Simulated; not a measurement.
hydrogen fluoride, charge -1, doublet, at the geometry of the source list (a state made from the parent by changing its charge; the spin is typed, not shown lowest) (a gas-phase anion, which may not be bound at this level).

The input:
Input:
```yaml
crystal:
  periodic: [false, false, false]
  atoms:
    - {symbol: F, position_ang: [0.46630000, 0.00000000, 0.00000000]}
    - {symbol: H, position_ang: [-0.46630000, 0.00000000, 0.00000000]}
basis:
  gaussian:
    orbitals: 6-31G*
total_charge: -1
magnetization: {spin_polarized: true, initial_magnetization: 1}
correlation: {method: ccsd_t}
```

Task: Estimate the T1 diagnostic that CCSD(T)/6-31G* run with an electronic-structure code returns for this input.

Result: 0.005

Task: Predict the MP2 correlation energy from CCSD(T)/6-31G*.

Result: -0.1805 Eh

Task: Estimate the coupled-cluster correlation energy (without the perturbative part) that CCSD(T)/6-31G* returns for this input.

Result: -0.1837 Eh

Task: Estimate the number of basis functions that CCSD(T)/6-31G* returns for this input.

Result: 17

Task: What total energy does CCSD(T)/6-31G* give?

Result: -99.9889 Eh

Task: What is the computed SCF-reference <S^2> (CCSD(T)/6-31G*)?

Result: 0.751

A gas-phase anion may not be bound at this level; its values then depend on the basis.
